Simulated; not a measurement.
The input, for the program:

```yaml
crystal:
  periodic: [false, false, false]
  atoms:
    - {symbol: Si, position_ang: [0.000000, 0.000000, 0.000000]}
    - {symbol: Al, position_ang: [0.000000, 0.000000, 2.902000]}
basis:
  gaussian: {orbitals: cc-pVDZ}
magnetization: {spin_polarized: true, initial_magnetization: 3}
hamiltonian: {xc: {name: r2SCAN}}
```

```sh
$ dft run in.yaml --threads 1 --pin off --events-out ev --progress --plain --max-ram 2393MiB
```

Output:

```
367 factors; integrals over basis functions are off by at most 1.1e-3 eV
mean field evaluation 1: about -14468.7167 eV, gradient 7.7e0 eV
mean field evaluation 2: about -14456.6099 eV, gradient 2.8e1 eV
mean field evaluation 4: about -14469.5850 eV, gradient 1.1e0 eV
mean field evaluation 8: about -14469.6026 eV, gradient 1.0e-2 eV
mean field evaluation 16: about -14466.9065 eV, gradient 6.8e0 eV
mean field evaluation 32: about -14469.4271 eV, gradient 1.4e0 eV
mean field evaluation 64: about -14469.4316 eV, gradient 1.5e0 eV
mean field -14469.60264784 eV, -531.7480894592 hartree, gradient 8.1e-5 eV, S^2 3.754199; 6 other end points of the search recorded, 0 dependent functions left out
reference -14469.60265934 eV, -531.7480898816 hartree; 15, 12 occupied and 21, 24 virtual orbitals, 367 factors
Total energy: -14469.60265934 eV, -531.7480898816 hartree
```

Ran on 1 thread of Arm Neoverse V1, shared host: 8 s wall, 0.19 GiB peak host memory.
